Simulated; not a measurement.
C2H6O3S can be A, `COC(O)(O)S`, or B, `COS(=O)OC`.

Computed with an electronic-structure code on PBE0-D4/def2-TZVP structures; ΔE is electronic, products minus reactants. CCSD(T)/CBS is the MP2 limit (def2-TZVPP, def2-QZVPP) plus CCSD(T) − MP2 in def2-TZVPP, frozen cores. Functionals use def2-TZVPP. B3LYP here is the variant with VWN-RPA as its local correlation; programs differ in this. Each species was taken in one conformer, which may not be the lowest.

Which is lower in electronic energy at CCSD(T)/CBS, and by how much? (An estimate is asked.)

The calculation gave: A, by 17.9 kcal/mol.

Give E(B) − E(A) in kcal/mol with r2SCAN-D4, LDA (SPW92), B3LYP, CCSD(T)/def2-TZVPP, ωB97M-V, MP2/def2-TZVPP, CCSD(T)/def2-SVP. (Best estimate.)

The calculation gave: r2SCAN-D4 14.5, LDA (SPW92) 17.0, B3LYP 14.9, CCSD(T)/def2-TZVPP 20.5, ωB97M-V 18.3, MP2/def2-TZVPP 17.5, CCSD(T)/def2-SVP 49.9. None reverses the order clearly.

Does the order hold for the free energy at 298.15 K (harmonic terms from PBE0-D4)? (Estimate.)

Computed: Yes: G(B) − G(A) = +18.1 kcal/mol, for one conformer each.

Largest T1 diagnostic: 0.016.

From r2SCAN to r2SCAN0 (25 % exact exchange), in def2-TZVPP and without D4, E(B) − E(A) moves by +4.0 kcal/mol. At CCSD(T), def2-SVP lies +32.0 kcal/mol from the extrapolated value and def2-TZVPP +2.6 kcal/mol.

Wall-clock times of runs on species here (12 atoms): PBE0-D4/def2-TZVPP single point (2 runs), 3.9 to 4.8 s each; B97M-V/def2-TZVPP single point (2 runs), 11 to 12 s each; MP2/def2-QZVPP single point (2 runs), 33 to 35 s each; CCSD(T)/def2-TZVPP single point (2 runs), 4 to 7.1 min each. They ran on 4 threads of Arm Neoverse V1 or Intel Xeon at 2.8 GHz. The hosts were shared with other jobs. The program was a development build.
